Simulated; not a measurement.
Molecule: C₂H, net charge 0, doublet state. It need not be the lowest isomer of its formula. 
Geometry from a B3LYP-D3(BJ)/def2-TZVP optimisation:
```xyz
3

H      0.0000     0.0000    -1.5362
C      0.0000     0.0000    -0.4720
C      0.0000     0.0000     0.7280
```
Charge 0, spin multiplicity 2.

Wanted: atomisation energy (electronic, to ground-state atoms), in eV. Cores are frozen in the correlated levels unless marked. Open shells are spin-unrestricted. Spin-orbit coupling is left out. No relativistic terms. The coupled-cluster limit lacks core correlation, which all-electron functionals hold. CBS(X,Y): correlation extrapolated as X^-3; Hartree-Fock from the larger set. The bracket is a focal-point correction in the basis named.

| level | program | atomisation energy (eV) | minus last row |
|---|---|---|---|
| B3LYP-D3(BJ)/def2-TZVPD | unnamed code + dftd3 | 11.43 | 0.02 |
| PBE0-D4/def2-TZVP | unnamed code + dftd4 | 11.57 | 0.16 |
| r2SCAN0-D4/def2-TZVPD | unnamed code + dftd4 | 11.21 | -0.20 |
| B2GP-PLYP-D3(BJ)/def2-TZVPD | unnamed code + dftd3 | 11.27 | -0.14 |
| MP2/aug-cc-pVDZ | unnamed code | 10.30 | -1.11 |
| MP2/def2-SVPD | unnamed code | 10.87 | -0.54 |
| MP2/def2-TZVPPD | unnamed code | 11.01 | -0.40 |
| RI-MP2/def2-TZVPP | unnamed code | 11.00 | -0.41 |
| SCS-MP2/cc-pVDZ | unnamed code | 9.93 | -1.48 |
| SCS-MP2/def2-TZVPP | unnamed code | 10.69 | -0.72 |
| SCS-MP2/cc-pVQZ | unnamed code | 10.88 | -0.53 |
| CCSD(T)/cc-pVDZ | unnamed code | 10.29 | -1.12 |
| CCSD(T)/aug-cc-pVTZ | unnamed code | 11.09 | -0.32 |
| RI-MP2/CBS(def2-TZVPP,def2-QZVPP)+[CCSD(T)-MP2]/def2-SVP | unnamed code | 11.44 | 0.03 |
| CCSD(T)/CBS(def2-TZVPPD,def2-QZVPPD) | unnamed code | 11.41 | 0.00 |

The UHF reference is spin-contaminated (<S^2> 0.36 over the pure value in the largest basis). The T1 diagnostic of CCSD in the largest basis is 0.062, which is high, so the coupled-cluster rows are less sure than usual.
